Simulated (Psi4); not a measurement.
A dimer, HF ··· HF (SMILES F and F); the first 2 atoms form monomer A.

```
4

F      0.4622     0.0000     0.0000
H     -0.4622     0.0000     0.0000
F     -2.3304     0.0208    -0.0070
H     -3.2545     0.0449    -0.0150
```

Question: What interaction energy does SAPT0/jun-cc-pVDZ, frozen core (Psi4 1.11) give, and which attractive term is the largest?

Answer: Total -4.13 kcal/mol: electrostatics -5.31, exchange 3.26, induction -1.36, dispersion -0.72. The most attractive term is electrostatics.
